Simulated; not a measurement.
# CH3N2 radical: an energy map over two coordinates

How does the energy of CH3N2, SMILES [N]=CN, spin multiplicity 2 change over two coordinates at once? A grid of runs gives the map.

Program: an electronic-structure code. Level of theory: UKS CAM-B3LYP-D4/def2-TZVP. These are calculated values, not measurements.

## Step 1: Where the work starts

SMILES `[N]=CN`, 6 atoms, charge 0, spin multiplicity 2.

Atoms are counted from 1 here; the program's logs count them from 0.

Bond lengths: N1–C2 1.272 Å, C2–N3 1.385 Å, C2–H4 1.120 Å, N3–H5 1.021 Å, N3–H6 1.023 Å. Angles: N1–C2–N3 128.0°, N1–C2–H4 118.0°, N3–C2–H4 113.9°, C2–N3–H5 116.5°, C2–N3–H6 115.8°, H5–N3–H6 114.0°.

As a file:

```xyz
6
charge 0, multiplicity 2
N    -1.3922   -0.8454    0.6023
C    -0.3653   -0.5252   -0.0771
N     0.3135    0.6825   -0.0783
H     0.0328   -1.2704   -0.8116
H     1.2996    0.6501   -0.3407
H     0.1117    1.3083    0.7054
```

This geometry comes from a loose relaxation at PBE in a small basis, which is not shown.

## Step 2: Relaxing the molecule

input.yaml

```yaml
crystal:
  periodic: [false, false, false]
  atoms:
    - { symbol: "N", position_ang: [-1.392216, -0.84539, 0.602264] }
    - { symbol: C, position_ang: [-0.365281, -0.525204, -0.077082] }
    - { symbol: "N", position_ang: [0.313508, 0.682495, -0.078299] }
    - { symbol: H, position_ang: [0.032752, -1.270393, -0.811635] }
    - { symbol: H, position_ang: [1.299557, 0.65014, -0.340664] }
    - { symbol: H, position_ang: [0.11168, 1.308343, 0.705426] }
magnetization:
  spin_polarized: true
  initial_magnetization: 1
basis:
  gaussian: { orbitals: def2-TZVP }
hamiltonian:
  xc: { name: CAM-B3LYP }
  dispersion: d4
output:
  forces: true
relax:
  f_tol: 0.003
  max_steps: 120
```

Started as:

```
dft run input.yaml --threads 1 --pin off --max-ram 2560MiB --backend cpu --events-out ev --progress --plain --runs-dir out
```

Output:

```text
Warning: RAYON_NUM_THREADS=1 ignored (pool sized by the plan → 1); use --threads N
The last accepted step is kept in <dir> (removed where the run ends without a failure and the disk answers)
Engine: dft, x86_64-unknown-linux-gnu
Functional definition: CAM-B3LYP
  parameter alpha = 0.19
  parameter beta = 0.46
  parameter omega = 0.33/bohr
  parameter ac = 0.81
  exchange = (1 - alpha - beta)*b88_x + beta*b88_x_sr(omega) + alpha*exact_x + beta*exact_x_lr(omega)
  correlation = (1 - ac)*vwn5_c + ac*lyp_c
622 factors; their error is unknown
196 factors; integrals over basis functions are off by at most 2.1e-6 eV
mean field evaluation 1: about -4059.2338 eV, gradient 3.3e1 eV
mean field evaluation 2: about -4059.6180 eV, gradient 3.2e1 eV
mean field evaluation 4: about -4063.6299 eV, gradient 1.8e0 eV
mean field evaluation 8: about -4063.6492 eV, gradient 1.2e-1 eV
mean field evaluation 16: about -4063.6488 eV, gradient 8.5e-4 eV
mean field -4063.64881386 eV, -149.3363394694 hartree, gradient 8.6e-5 eV, S^2 0.760364; 0 other end points of the search recorded, 0 dependent functions left out
the calculation of the forces begins
reference -4063.64890654 eV, -149.3363428751 hartree; 12, 11 occupied and 99, 100 virtual orbitals, 622 factors
relax step   1: F+E_penalty+E_count = -4063.69983999 eV  Δ(F+E_penalty+E_count) = +0.000e0 eV  max|allowed force component| = 1.228e0 eV/Å  Δτ_max = 0.0000 Å  (38 SCF iters, accepted)
these checks for a lower state are left out or cut short: starts, cluster_reference, orbital_swaps, neighbouring_geometries, increment
622 factors; their error is unknown
196 factors; integrals over basis functions are off by at most 1.9e-6 eV
mean field -4063.68598874 eV, -149.3377056207 hartree, gradient 2.6e-5 eV, S^2 0.759472; 0 other end points of the search recorded, 0 dependent functions left out
the calculation of the forces begins
reference -4063.68608092 eV, -149.3377090084 hartree; 12, 11 occupied and 99, 100 virtual orbitals, 622 factors
relax step   2: F+E_penalty+E_count = -4063.73712226 eV  Δ(F+E_penalty+E_count) = -3.728e-2 eV  max|allowed force component| = 2.761e-1 eV/Å  Δτ_max = 0.0231 Å  (43 SCF iters, accepted)
these checks for a lower state are left out or cut short: starts, cluster_reference, orbital_swaps, neighbouring_geometries, increment
622 factors; their error is unknown
196 factors; integrals over basis functions are off by at most 1.9e-6 eV
mean field evaluation 32: about -4063.6880 eV, gradient 1.4e-4 eV
mean field -4063.68804700 eV, -149.3377812605 hartree, gradient 1.6e-5 eV, S^2 0.759210; 0 other end points of the search recorded, 0 dependent functions left out
the calculation of the forces begins
reference -4063.68813896 eV, -149.3377846400 hartree; 12, 11 occupied and 99, 100 virtual orbitals, 622 factors
relax step   3: F+E_penalty+E_count = -4063.73921038 eV  Δ(F+E_penalty+E_count) = -2.088e-3 eV  max|allowed force component| = 1.535e-1 eV/Å  Δτ_max = 0.0112 Å  (41 SCF iters, accepted)
these checks for a lower state are left out or cut short: starts, cluster_reference, orbital_swaps, neighbouring_geometries, increment
622 factors; their error is unknown
196 factors; integrals over basis functions are off by at most 2.0e-6 eV
mean field -4063.68763370 eV, -149.3377660720 hartree, gradient 2.6e-5 eV, S^2 0.759199; 0 other end points of the search recorded, 0 dependent functions left out
the calculation of the forces begins
reference -4063.68772577 eV, -149.3377694558 hartree; 12, 11 occupied and 99, 100 virtual orbitals, 622 factors
relax step   4: F+E_penalty+E_count = -4063.73879970 eV  Δ(F+E_penalty+E_count) = +4.107e-4 eV  max|allowed force component| = 1.422e-1 eV/Å  Δτ_max = 0.0360 Å  (43 SCF iters, rejected (line search))
these checks for a lower state are left out or cut short: starts, cluster_reference, orbital_swaps, neighbouring_geometries, increment
622 factors; their error is unknown
196 factors; integrals over basis functions are off by at most 1.9e-6 eV
mean field -4063.68872504 eV, -149.3378061781 hartree, gradient 2.0e-5 eV, S^2 0.759170; 0 other end points of the search recorded, 0 dependent functions left out
the calculation of the forces begins
reference -4063.68881703 eV, -149.3378095585 hartree; 12, 11 occupied and 99, 100 virtual orbitals, 622 factors
relax step   5: F+E_penalty+E_count = -4063.73990020 eV  Δ(F+E_penalty+E_count) = -6.898e-4 eV  max|allowed force component| = 1.149e-1 eV/Å  Δτ_max = 0.0128 Å  (43 SCF iters, accepted)
these checks for a lower state are left out or cut short: starts, cluster_reference, orbital_swaps, neighbouring_geometries, increment
622 factors; their error is unknown
196 factors; integrals over basis functions are off by at most 2.0e-6 eV
mean field -4063.68928154 eV, -149.3378266291 hartree, gradient 1.4e-5 eV, S^2 0.759232; 0 other end points of the search recorded, 0 dependent functions left out
the calculation of the forces begins
reference -4063.68937357 eV, -149.3378300110 hartree; 12, 11 occupied and 99, 100 virtual orbitals, 622 factors
relax step   6: F+E_penalty+E_count = -4063.74044894 eV  Δ(F+E_penalty+E_count) = -5.487e-4 eV  max|allowed force component| = 7.893e-3 eV/Å  Δτ_max = 0.0059 Å  (43 SCF iters, accepted)
these checks for a lower state are left out or cut short: starts, cluster_reference, orbital_swaps, neighbouring_geometries, increment
622 factors; their error is unknown
196 factors; integrals over basis functions are off by at most 2.0e-6 eV
mean field -4063.68928651 eV, -149.3378268116 hartree, gradient 1.4e-5 eV, S^2 0.759230; 0 other end points of the search recorded, 0 dependent functions left out
the calculation of the forces begins
reference -4063.68937853 eV, -149.3378301935 hartree; 12, 11 occupied and 99, 100 virtual orbitals, 622 factors
relax step   7: F+E_penalty+E_count = -4063.74045426 eV  Δ(F+E_penalty+E_count) = -5.318e-6 eV  max|allowed force component| = 1.831e-3 eV/Å  Δτ_max = 0.0006 Å  (44 SCF iters, accepted)
622 factors; their error is unknown
196 factors; integrals over basis functions are off by at most 2.0e-6 eV
mean field evaluation 64: about -4063.6904 eV, gradient 2.6e-1 eV
mean field -4063.68928651 eV, -149.3378268116 hartree, gradient 1.4e-5 eV, S^2 0.759230; 1 other end points of the search recorded, 0 dependent functions left out
the calculation of the forces begins
reference -4063.68937853 eV, -149.3378301935 hartree; 12, 11 occupied and 99, 100 virtual orbitals, 622 factors
Total energy: -4063.74054629 eV, -149.3397105738 hartree
Atom 0 at    -1.373339    -0.825968     0.587551 Å, force    -0.000457     0.001216     0.001114 eV/Å
Atom 1 at    -0.358967    -0.527155    -0.081586 Å, force    -0.000895    -0.001831    -0.000370 eV/Å
Atom 2 at     0.316947     0.670457    -0.063361 Å, force    -0.000096    -0.001029    -0.000388 eV/Å
Atom 3 at     0.027191    -1.262742    -0.795927 Å, force     0.001446     0.001561    -0.000419 eV/Å
Atom 4 at     1.280894     0.653103    -0.347112 Å, force    -0.000209     0.000324     0.000344 eV/Å
Atom 5 at     0.107276     1.292295     0.700445 Å, force     0.000211    -0.000242    -0.000281 eV/Å
Dipole moment:     0.704369     0.262778    -0.182663 e Å
```

Wall time 38 s (1 thread of AMD EPYC 7R43 (Zen 3), shared host); peak memory 0.21 GiB.

Along the way:

```
step  energy from step 1 (eV)  largest force component (eV/Å)
   1                   0.0000                          1.2276
   2                  -0.0373                          0.2761
   3                  -0.0394                          0.1535
   4                  -0.0390                          0.1422
   5                  -0.0401                          0.1149
   6                  -0.0406                          0.0079
   7                  -0.0406                          0.0018
```

Close pairs (by a distance rule), those that changed most:

```
 bond  before (Å)  after (Å)  change (Å)
C2–H4       1.120      1.096      -0.024
N1–C2       1.272      1.251      -0.021
N3–H6       1.023      1.007      -0.016
N3–H5       1.021      1.005      -0.016
C2–N3       1.385      1.375      -0.010
```

## Step 3: Plan of the scan

The axes are (1) umbrella angle at N3 (between each of its bonds and their common axis; 90 is planar): 11 values from 66.0 to 114.0 °; (2) change of the bonds N3–C2, N3–H5, N3–H6, all alike: 11 values from −0.124 to 0.192 Å.

Nothing else is relaxed (all other coordinates rigid). Energies count from the relaxed molecule at the same level. Points are written as (first, second).

Below, 3 of the grid's runs; all are launched alike.

## Step 4: Point (75.6°, −0.093 Å)

input.yaml

```yaml
crystal:
  periodic: [false, false, false]
  atoms:
    - { symbol: "N", position_ang: [-1.720837, -0.318718, -0.112106] }
    - { symbol: C, position_ang: [-0.547958, -0.159727, -0.518381] }
    - { symbol: "N", position_ang: [0.316947, 0.670457, -0.063361] }
    - { symbol: H, position_ang: [-0.212244, -0.748507, -1.379266] }
    - { symbol: H, position_ang: [1.009218, 0.84928, -0.6295] }
    - { symbol: H, position_ang: [-0.04369, 1.423043, 0.309396] }
magnetization:
  spin_polarized: true
  initial_magnetization: 1
basis:
  gaussian: { orbitals: def2-TZVP }
hamiltonian:
  xc: { name: CAM-B3LYP }
  dispersion: d4
output:
  forces: true
```

Started as:

```
dft run input.yaml --threads 1 --pin off --max-ram 2560MiB --backend cpu --events-out ev --progress --plain --runs-dir out
```

Output:

```text
Warning: RAYON_NUM_THREADS=1 ignored (pool sized by the plan → 1); use --threads N
[... 8 set-up lines as earlier in the session ...]
622 factors; their error is unknown
180 factors; integrals over basis functions are off by at most 1.3e-5 eV
mean field evaluation 1: about -4057.8192 eV, gradient 3.7e1 eV
mean field evaluation 2: about -4058.8633 eV, gradient 3.3e1 eV
mean field evaluation 4: about -4062.8796 eV, gradient 1.6e0 eV
mean field evaluation 8: about -4062.8938 eV, gradient 1.1e-1 eV
mean field evaluation 16: about -4062.8927 eV, gradient 7.5e-4 eV
mean field -4062.89274209 eV, -149.3085543444 hartree, gradient 6.5e-5 eV, S^2 0.758870; 0 other end points of the search recorded, 0 dependent functions left out
the calculation of the forces begins
reference -4062.89283100 eV, -149.3085576115 hartree; 12, 11 occupied and 99, 100 virtual orbitals, 622 factors
Total energy: -4062.94455686 eV, -149.3104585018 hartree
Atom 0 at    -1.720837    -0.318718    -0.112106 Å, force    -0.504496    -0.248767     0.040108 eV/Å
Atom 1 at    -0.547958    -0.159727    -0.518381 Å, force    -3.150658    -3.229851    -1.916001 eV/Å
Atom 2 at     0.316947     0.670457    -0.063361 Å, force     1.076119    -2.036793     2.309499 eV/Å
Atom 3 at    -0.212244    -0.748507    -1.379266 Å, force    -0.097704    -0.347944     0.048787 eV/Å
Atom 4 at     1.009218     0.849280    -0.629500 Å, force     4.730282     1.124219    -3.400358 eV/Å
Atom 5 at    -0.043690     1.423043     0.309396 Å, force    -2.053543     4.739137     2.917964 eV/Å
Dipole moment:     0.687707     0.367864    -0.296009 e Å
```

It took 4.6 s on 1 thread of AMD EPYC 7R43 (Zen 3), shared host; peak memory 0.2 GiB.

That is 77 kJ/mol from the zero.

## Step 5: The run at (99.6°, 0.002 Å)

input.yaml

```yaml
crystal:
  periodic: [false, false, false]
  atoms:
    - { symbol: "N", position_ang: [-1.411584, -0.80753, 0.533532] }
    - { symbol: C, position_ang: [-0.383247, -0.514395, -0.116529] }
    - { symbol: "N", position_ang: [0.316947, 0.670457, -0.063361] }
    - { symbol: H, position_ang: [-0.002837, -1.241611, -0.842431] }
    - { symbol: H, position_ang: [1.274556, 0.668836, -0.374833] }
    - { symbol: H, position_ang: [0.09151, 1.313177, 0.681062] }
magnetization:
  spin_polarized: true
  initial_magnetization: 1
basis:
  gaussian: { orbitals: def2-TZVP }
hamiltonian:
  xc: { name: CAM-B3LYP }
  dispersion: d4
output:
  forces: true
```

Started as:

```
dft run input.yaml --threads 1 --pin off --max-ram 2560MiB --backend cpu --events-out ev --progress --plain --runs-dir out
```

Output:

```text
Warning: RAYON_NUM_THREADS=1 ignored (pool sized by the plan → 1); use --threads N
[... 8 set-up lines as earlier in the session ...]
622 factors; their error is unknown
180 factors; integrals over basis functions are off by at most 1.5e-5 eV
mean field evaluation 1: about -4059.1650 eV, gradient 3.4e1 eV
mean field evaluation 2: about -4059.6934 eV, gradient 3.2e1 eV
mean field evaluation 4: about -4063.6701 eV, gradient 1.7e0 eV
mean field evaluation 8: about -4063.6866 eV, gradient 1.1e-1 eV
mean field evaluation 16: about -4063.6868 eV, gradient 7.9e-4 eV
mean field -4063.68675767 eV, -149.3377338786 hartree, gradient 8.3e-5 eV, S^2 0.759179; 0 other end points of the search recorded, 0 dependent functions left out
the calculation of the forces begins
reference -4063.68684986 eV, -149.3377372664 hartree; 12, 11 occupied and 99, 100 virtual orbitals, 622 factors
Total energy: -4063.73799117 eV, -149.3396166749 hartree
Atom 0 at    -1.411584    -0.807530     0.533532 Å, force    -0.015769    -0.001836     0.013349 eV/Å
Atom 1 at    -0.383247    -0.514395    -0.116529 Å, force     0.120789     0.186164     0.009598 eV/Å
Atom 2 at     0.316947     0.670457    -0.063361 Å, force    -0.031522    -0.043808    -0.024441 eV/Å
Atom 3 at    -0.002837    -1.241611    -0.842431 Å, force     0.016720     0.005890     0.011041 eV/Å
Atom 4 at     1.274556     0.668836    -0.374833 Å, force    -0.135889    -0.022119     0.066465 eV/Å
Atom 5 at     0.091510     1.313177     0.681062 Å, force     0.045672    -0.124291    -0.076012 eV/Å
Dipole moment:     0.706391     0.275034    -0.190955 e Å
```

Wall time 5 s (1 thread of AMD EPYC 7R43 (Zen 3), shared host); peak memory 0.2 GiB.

That is 0.25 kJ/mol from the zero.

## Step 6: Grid point (80.4°, 0.192 Å)

input.yaml

```yaml
crystal:
  periodic: [false, false, false]
  atoms:
    - { symbol: "N", position_ang: [-1.851785, -0.621633, -0.072057] }
    - { symbol: C, position_ang: [-0.701721, -0.427361, -0.525484] }
    - { symbol: "N", position_ang: [0.316947, 0.670457, -0.063361] }
    - { symbol: H, position_ang: [-0.361723, -1.047685, -1.362197] }
    - { symbol: H, position_ang: [1.285781, 0.859831, -0.74033] }
    - { symbol: H, position_ang: [-0.120682, 1.625827, 0.513999] }
magnetization:
  spin_polarized: true
  initial_magnetization: 1
basis:
  gaussian: { orbitals: def2-TZVP }
hamiltonian:
  xc: { name: CAM-B3LYP }
  dispersion: d4
output:
  forces: true
```

Started as:

```
dft run input.yaml --threads 1 --pin off --max-ram 2560MiB --backend cpu --events-out ev --progress --plain --runs-dir out
```

Output:

```text
Warning: RAYON_NUM_THREADS=1 ignored (pool sized by the plan → 1); use --threads N
[... 8 set-up lines as earlier in the session ...]
622 factors; their error is unknown
180 factors; integrals over basis functions are off by at most 1.9e-5 eV
mean field evaluation 1: about -4057.6368 eV, gradient 3.1e1 eV
mean field evaluation 2: about -4057.2049 eV, gradient 3.4e1 eV
mean field evaluation 4: about -4061.8658 eV, gradient 2.0e0 eV
mean field evaluation 8: about -4061.9061 eV, gradient 2.0e-1 eV
mean field evaluation 16: about -4061.9094 eV, gradient 1.5e-3 eV
mean field -4061.90937068 eV, -149.2724161116 hartree, gradient 1.5e-5 eV, S^2 0.761334; 0 other end points of the search recorded, 0 dependent functions left out
the calculation of the forces begins
reference -4061.90946387 eV, -149.2724195360 hartree; 12, 11 occupied and 99, 100 virtual orbitals, 622 factors
Total energy: -4061.95971921 eV, -149.2742663856 hartree
Atom 0 at    -1.851785    -0.621633    -0.072057 Å, force     1.150019     0.398311    -0.137863 eV/Å
Atom 1 at    -0.701721    -0.427361    -0.525484 Å, force     1.447276     2.953187     0.922041 eV/Å
Atom 2 at     0.316947     0.670457    -0.063361 Å, force    -0.228607     1.185338    -0.864278 eV/Å
Atom 3 at    -0.361723    -1.047685    -1.362197 Å, force     0.324340     0.105986     0.241980 eV/Å
Atom 4 at     1.285781     0.859831    -0.740330 Å, force    -4.369782    -0.672179     2.531073 eV/Å
Atom 5 at    -0.120682     1.625827     0.513999 Å, force     1.676753    -3.970644    -2.692953 eV/Å
Dipole moment:     0.555201     0.302037    -0.301934 e Å
```

Run time: 5.9 s. Hardware: 1 thread of AMD EPYC 7R43 (Zen 3), shared host; peak memory 0.2 GiB.

Energy on the map's scale: 172 kJ/mol.

## Step 7: Energy over the grid

121 points were computed. Energies in kJ/mol, from the relaxed molecule at the same level:

```
change of the bonds N3–C2, N3–H5, N3–H6, all alike (Å) ↓, umbrella angle at N3 (between each of its bonds and their common axis; 90 is planar) (°) →  66.0  70.8  75.6  80.4  85.2  90.0  94.8  99.6  104.4  109.2  114.0
                                                                                                                                               0.192   143   149   160   172   181   184   179   169    157    145    139
                                                                                                                                               0.160   107   110   118   128   135   138   134   126    115    106    103
                                                                                                                                               0.129    76    76    82    90    96    97    94    87     79     72     72
                                                                                                                                               0.097    50    47    50    55    60    61    59    53     47     43     46
                                                                                                                                               0.065    31    25    25    28    31    32    30    26     22     21     27
                                                                                                                                               0.034    22    12     9    10    12    12    11     8      6      8     18
                                                                                                                                               0.002    22     9     3     2     3     3     2     0      1      5     18
                                                                                                                                              −0.029    36    19    11     7     6     6     5     5      8     16     32
                                                                                                                                              −0.061    66    45    34    28    26    25    25    26     31     42     62
                                                                                                                                              −0.093   116    91    77    69    65    64    64    67     74     88    112
                                                                                                                                              −0.124   187   158   141   131   126   124   125   129    138    155    183
```

The largest force on an atom (eV/Å) at each point:

| change of the bonds N3–C2, N3–H5, N3–H6, all alike (Å) ↓, umbrella angle at N3 (between each of its bonds and their common axis; 90 is planar) (°) → | 66.0 | 70.8 | 75.6 | 80.4 | 85.2 | 90.0 | 94.8 | 99.6 | 104.4 | 109.2 | 114.0 |
| --- | --- | --- | --- | --- | --- | --- | --- | --- | --- | --- | --- |
| 0.192 | 4.9 | 4.7 | 4.9 | 5.1 | 5.2 | 5.2 | 5.2 | 5.1 | 4.9 | 4.7 | 5.0 |
| 0.160 | 4.6 | 4.3 | 4.5 | 4.7 | 4.8 | 4.8 | 4.8 | 4.7 | 4.5 | 4.3 | 4.7 |
| 0.129 | 4.3 | 3.8 | 4.0 | 4.1 | 4.2 | 4.3 | 4.2 | 4.1 | 3.9 | 3.7 | 4.3 |
| 0.097 | 3.7 | 3.1 | 3.3 | 3.4 | 3.5 | 3.6 | 3.5 | 3.4 | 3.2 | 3.0 | 3.8 |
| 0.065 | 3.0 | 2.2 | 2.4 | 2.6 | 2.7 | 2.7 | 2.7 | 2.5 | 2.4 | 2.2 | 3.1 |
| 0.034 | 2.2 | 1.5 | 1.4 | 1.5 | 1.6 | 1.6 | 1.6 | 1.5 | 1.3 | 1.5 | 2.2 |
| 0.002 | 1.5 | 0.8 | 0.4 | 0.4 | 0.6 | 0.6 | 0.5 | 0.2 | 0.2 | 0.8 | 1.6 |
| −0.029 | 2.8 | 2.0 | 1.6 | 1.4 | 1.3 | 1.3 | 1.3 | 1.4 | 1.6 | 2.1 | 2.8 |
| −0.061 | 4.4 | 3.8 | 3.5 | 3.4 | 3.3 | 3.3 | 3.3 | 3.4 | 3.6 | 3.8 | 4.5 |
| −0.093 | 6.5 | 6.2 | 5.9 | 5.8 | 5.7 | 5.7 | 5.7 | 5.8 | 6.0 | 6.2 | 6.5 |
| −0.124 | 9.2 | 9.0 | 8.8 | 8.6 | 8.5 | 8.5 | 8.5 | 8.6 | 8.8 | 9.0 | 9.3 |

## Step 8: Summary of results

| quantity | value |
| --- | --- |
| lowest point | (99.6°, 0.002 Å), 0.25 kJ/mol |
| highest computed point | (66.0°, −0.124 Å), 186 kJ/mol above the lowest |
| largest force on an atom (eV/Å) | 0.2 at (99.6°, 0.002 Å) to 9.3 at (114.0°, −0.124 Å); 0.2 at the lowest point |
| time for the whole task | 11 min on 1 thread, shared host |

In words: The lowest computed point is at (99.6°, 0.002 Å), 0.25 kJ/mol from the relaxed molecule at the same level. The grid is coarse, so the lowest point of the scanned range may lie between grid points; coordinates that were held can hide deeper minima. The highest computed point, (66.0°, −0.124 Å), lies 186 kJ/mol above the lowest. Round the minimum the valley is somewhat tilted: raising the first coordinate shifts the best value of the second coordinate upwards (coupling k₁₂/√(k₁₁k₂₂) about −0.4).
